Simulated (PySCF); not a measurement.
Compound: CHF₃O.
Structure used (GFN2-xTB), in Å, numbered top down from 1:
```xyz
6
CHF3O angstrom
O      0.9781   -0.3696   -0.2805
C     -0.2797   -0.0274   -0.0786
F     -0.7107   -0.3185    1.1631
F     -0.4958    1.2935   -0.2237
F     -1.0703   -0.6546   -0.9303
H      1.5816    0.0785    0.3285
```

Level of theory: TDDFT B3LYP/def2-SVPD, vertical, gas phase, core orbitals frozen in the response (PySCF 2.14.0, density-fitted response routines).

Broadening: Gaussians 0.4 eV wide at half height, area fixed by f = 4.319×10⁻⁹ ∫ε dν̃. The width is an assumption, not a result. The curve ends short of the highest state used, and states not computed would add to its high-energy end.

```tsv
E (eV)	ε (L mol⁻¹ cm⁻¹)
8.29	2
8.41	18
8.53	106
8.65	371
8.77	787
8.89	1014
9.01	793
9.13	377
9.24	123
9.36	22
9.48	3
9.60	4
9.72	30
9.84	155
9.96	481
10.08	912
10.20	1054
10.32	748
10.44	334
10.55	119
10.67	81
10.79	282
10.91	980
11.03	2294
```

**Question.** Where are the band maxima, and which computed states make them?

**Answer.** 139 nm (8.89 eV), ε about 1000, made up of S1 (100%); 122 nm (10.18 eV), ε about 1100, made up of S2 (99%) (ε in L mol⁻¹ cm⁻¹; maxima over ε = 5, shares over 10%). At its high-energy end, 11.03 eV, the curve is still rising (ε about 2300, from S5 and S6). The states used: S1 8.89 eV (f 0.015); S2 10.17 eV (f 0.016); S3 10.41 eV (f 0.0004); S4 10.83 eV (f 0.0003); S5 11.14 eV (f 0.028); S6 11.26 eV (f 0.029); S7 11.47 eV (f 0.0023); S8 11.63 eV (f 0.0002).

**Question.** What would ε be at 10.18 eV, the highest of these maxima, with half the width (0.2 eV)?

**Answer.** About 2100 L mol⁻¹ cm⁻¹ against 1070, a factor of about 1.98; a lone state at its own centre would give exactly 2.

**Question.** Coming from long wavelengths, where does ε first pass 100 L mol⁻¹ cm⁻¹?

**Answer.** At about 145 nm (8.53 eV), 0.36 eV below S1.

Run time: the TDDFT B3LYP/def2-SVPD run behind this (6 atoms in its input) took 7.6 s (wall time) on one thread (processor not recorded).
